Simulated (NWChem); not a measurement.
# CH2FN (SMILES [H]/N=C/F) at MP2/def2-SVP

What is the vertical ionisation energy of CH2FN at MP2/def2-SVP? 

The calculation is run with NWChem 7.3.0.

## Step 1: Starting point

CH2FN: 5 atoms, total charge 0, spin state singlet. As SMILES, `[H]/N=C/F`. The shape is that of a PBE0-D4/def2-TZVP optimisation.

Bond lengths: N1–C2 1.242 Å, C2–F3 1.328 Å, N1–H4 1.016 Å, C2–H5 1.092 Å. Angles: N1–C2–F3 120.0°, N1–C2–H5 129.8°, F3–C2–H5 110.2°, C2–N1–H4 110.6°.

## Step 2: A single-point energy at MP2/def2-SVP

File ch2fn.nw:

```
start ch2fn
memory total 2200 mb

geometry noautosym nocenter noautoz
 N       -0.719900      -0.454400      -0.439800
 C        0.296500      -0.034500       0.137300
 F        1.242400      -0.884800       0.520800
 H       -1.343900       0.314100      -0.667300
 H        0.574800       0.986000       0.407600
end

basis spherical bse
 * library def2-SVP
end

scf
 thresh 1e-08
 maxiter 80
 print low
end

mp2
 freeze core 3
 tight
end

task mp2 energy
```

Started as:

```console
$ nwchem ch2fn.nw > ch2fn.out
```

Output:

```text
[...]
  functions       =    52
[...]
  wavefunction    = RHF
[...]
         Total SCF energy =   -192.744769930164
      One-electron energy =   -401.146782341529
      Two-electron energy =    139.844438454808
 Nuclear repulsion energy =     68.557573956557
        Time for solution =      1.1s
[...]
          Total MP2 energy          -193.222325003857
[...]
```

It took 1.8 s on 1 thread of AMD EPYC 9R45 (Zen 5), shared host; peak memory 0.12 GiB.

## Step 3: The doublet cation

File ch2fn.nw:

```
start ch2fn
title "CH2FN energy"
memory total 2200 mb
charge 1
geometry units angstrom noautosym nocenter noautoz
   N    -0.719900   -0.454400   -0.439800
   C     0.296500   -0.034500    0.137300
   F     1.242400   -0.884800    0.520800
   H    -1.343900    0.314100   -0.667300
   H     0.574800    0.986000    0.407600
end
basis "ao basis" spherical bse
   * library def2-SVP
end
scf
   nopen 1
   uhf
   thresh 1e-08
   maxiter 80
   noprint "final vectors analysis"
end
mp2
   freeze core 3
   tight
end
task mp2 energy
```

Started as:

```console
$ nwchem ch2fn.nw > ch2fn.out
```

Output:

```text
[...]
  functions       =    52
[...]
  wavefunction    = UHF
[...]
         Total SCF energy =   -192.367438118971
      One electron energy =   -393.223949041319
      Two electron energy =    132.298936965791
 Nuclear repulsion energy =     68.557573956557
                       Sz =      0.5000
                 Sz(Sz+1) =      0.7500
                      S^2 =      0.8181
[...]
          Total MP2 energy          -192.799083992994
[...]
```

It took 3.6 s on 1 thread of AMD EPYC 9R45 (Zen 5), shared host; peak memory 0.12 GiB.

## Step 4: What came out

Level: MP2/def2-SVP, 3 core orbitals frozen.

```
                                                   quantity          value
                                singlet CH2FN: total energy  -193.22233 Eh
 singlet CH2FN: correlation energy (3 core orbitals frozen)     -477.6 mEh
                               doublet cation: total energy  -192.79908 Eh
doublet cation: correlation energy (3 core orbitals frozen)     -431.6 mEh
          doublet cation: ⟨S²⟩ of the reference determinant          0.818
         vertical ionisation energy (to the doublet cation)      11.517 eV
```

In words: The vertical ionisation energy comes to 11.52 eV (1111 kJ/mol). Mulliken charges (doublet cation) run from -0.20 on F3 to +0.54 on C2.
